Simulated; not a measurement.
The input (input.yaml):

```yaml
crystal:
  periodic: [false, false, false]
  atoms:
    - { symbol: B, position_ang: [0.0, 0.0, 0.0] }
    - { symbol: F, position_ang: [0.0, 0.0, 1.57] }
    - { symbol: H, position_ang: [1.0305, 0.0, -0.595] }
    - { symbol: Cl, position_ang: [-1.6108, 0.0, -0.93] }
    - { symbol: H, position_ang: [0.0, 0.0, 2.79] }
magnetization:
  spin_polarized: true
  initial_magnetization: 1
basis:
  gaussian: { orbitals: cc-pVDZ }
hamiltonian:
  xc: pbe0
  dispersion: d4
relax:
  f_tol: 0.15
  max_steps: 25
  restrain:
    - { distance: [1, 4], at: 2.12, k: 30.0 }
    - { distance: [0, 1], at: 1.32, k: 30.0 }
```

Run as:

```bash
$ dft run input.yaml --threads 1 --pin off --max-ram 2048MiB --backend cpu --events-out ev --progress --plain --runs-dir out
```

Hardware: 1 thread of AMD EPYC 7R43 64-Core Processor (Zen 3), with other jobs on the host.

Problem. Roughly how long does this run take, and how much memory?

Solution. 16 s, with a peak of 0.15 GiB, for 6 ionic steps.
